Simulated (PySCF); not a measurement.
# HNO (nitroxyl): levels of theory compared

We compute a comparison of 6 runs (B3LYP/STO-6G, r2SCAN/STO-6G, MP2/STO-6G, CCSDT/STO-6G, CCSDTQ/STO-6G, CISD/STO-6G) of HNO (nitroxyl). 

The results are computed with PySCF 2.14.0.

### 1 The system as given

HNO: 3 atoms, total charge 0, spin state singlet. SMILES: `N=O`. The N1–H3 distance was set to 1.276 Å, away from the relaxed value.

Bond lengths: N1–O2 1.190 Å. A long bond or contact: N1–H3 1.276 Å.

### 2 A single-point energy at B3LYP/STO-6G (run 1)

Contents of input.py:

```python
from pyscf import gto, dft

system = gto.M(
    atom='''
N       -0.246126       0.517314      -0.072729
O        0.792874       0.601724       0.500931
H       -0.471600      -0.709980      -0.339350
''',
    verbose=4,
    max_memory=1860,
    basis='sto-6g',
)

myscf = dft.RKS(system)
myscf.xc = 'b3lyp'
myscf.grids.level = 5
myscf.conv_tol = 1e-10
myscf.kernel()
if not myscf.converged:
    myscf = myscf.newton().run(myscf.mo_coeff, myscf.mo_occ)

e_tot = myscf.e_tot
print('Final energy', e_tot)
```

Started as:

```console
$ OMP_NUM_THREADS=1 python input.py
```

What it wrote:

```text
PySCF version 2.14.0

[... 67 lines left out ...]
converged SCF energy = -129.930135484528
Final energy -129.93013548452842
```

It took 1.7 s on 1 thread of Arm Neoverse V1, shared host; peak memory 0.16 GiB.

### 3 The energy at r2SCAN/STO-6G (run 2)

Contents of run.py:

```python
from pyscf import gto, dft

mol = gto.Mole()
mol.atom = '''
N   -0.246126   0.517314  -0.072729
O    0.792874   0.601724   0.500931
H   -0.471600  -0.709980  -0.339350
'''
mol.verbose = 3
mol.charge = 0
mol.max_memory = 1860
mol.basis = 'sto-6g'
mol.build()

ks = dft.RKS(mol, xc='r2scan')
ks.conv_tol = 1e-10
ks.grids.level = 5
ks.kernel()
if not ks.converged:
    ks = ks.newton().run(ks.mo_coeff, ks.mo_occ)

e_tot = ks.e_tot
print(f'total energy: {e_tot:.8f} hartree')
```

Started as:

```console
$ OMP_NUM_THREADS=1 python run.py
```

What it wrote:

```text
converged SCF energy = -129.897489261116
total energy: -129.89748926 hartree
```

It took 2.1 s on 1 thread of Arm Neoverse V1, shared host; peak memory 0.16 GiB.

Runs 3 to 5 aren't shown in full; the table further down has their settings and results.

### 4 The energy at CISD/STO-6G (run 6)

Contents of input.py:

```python
from pyscf import gto, scf, ci

mol = gto.Mole()
mol.atom = '''
N   -0.246126   0.517314  -0.072729
O    0.792874   0.601724   0.500931
H   -0.471600  -0.709980  -0.339350
'''
mol.spin = 0
mol.verbose = 4
mol.basis = 'sto-6g'
mol.max_memory = 1860
mol.build()

mf = scf.RHF(mol)
mf.conv_tol = 1e-10
mf.kernel()
if not mf.converged:
    mf = mf.newton().run(mf.mo_coeff, mf.mo_occ)

cisd = ci.CISD(mf, frozen=2)
cisd.kernel()
e_final = cisd.e_tot
print('Final energy', e_final)
```

Started as:

```console
$ OMP_NUM_THREADS=1 python input.py
```

What it wrote:

```text
PySCF version 2.14.0

[... 55 lines left out ...]
converged SCF energy = -129.274609308697
[... 1 line left out ...]
******** <class 'pyscf.ci.cisd.RCISD'> ********
CISD nocc = 6, nmo = 9
frozen orbitals 2
max_cycle = 50
direct = 0
conv_tol = 1e-09
max_cycle = 50
max_space = 12
lindep = 0
nroots = 1
Init t2, MP2 energy = -0.132483007236389
RCISD converged
E(RCISD) = -129.4260237718175  E_corr = -0.1514144631202288
Final energy -129.42602377181746
```

Run time: 0.74 s. Hardware: 1 thread of Arm Neoverse V1, shared host; peak memory 0.1 GiB.

### 5 All runs side by side

| run | level | integration grid | frozen core orbitals | energy (Eh) | dipole moment (D) of the reference | HOMO energy (eV) | LUMO energy (eV) | wall time |
| --- | --- | --- | --- | --- | --- | --- | --- | --- |
| 1 | B3LYP/STO-6G | 5 | – | -129.930135 | 0.87 | -4.07 | -0.15 | 1.7 s |
| 2 | r2SCAN/STO-6G | 5 | – | -129.897489 | 0.81 | -2.95 | -1.26 | 2.1 s |
| 3 | MP2/STO-6G | – | 2 | -129.407092 | 1.16 | -8.72 | 5.97 | 0.8 s |
| 4 | CCSDT/STO-6G | – | 2 | -129.438511 | 1.16 | -8.72 | 5.97 | 0.95 s |
| 5 | CCSDTQ/STO-6G | – | 2 | -129.439239 | 1.16 | -8.72 | 5.97 | 2.8 s |
| 6 | CISD/STO-6G | – | 2 | -129.426024 | 1.16 | -8.72 | 5.97 | 0.74 s |

### 6 Summary of results

| quantity | value |
| --- | --- |
| run 6: total energy | -129.42602 Eh |
| run 6: dipole moment (Hartree–Fock density) | 1.16 D |
| run 6: HOMO energy (Hartree–Fock orbitals) | -8.72 eV |
| run 6: LUMO energy (Hartree–Fock orbitals) | 5.97 eV |
| run 6: HOMO–LUMO gap (Hartree–Fock orbitals) | 14.69 eV |
| run 6: correlation energy (2 core orbitals frozen) | -151.4 mEh |

**Reading.** Totals of different functionals can't be ranked against each other. In runs 1, 2, 3, 4, 5, 6 the basis is minimal, so dipoles, gaps and forces are rough. All runs together took 9.1 s, the longest 2.8 s.
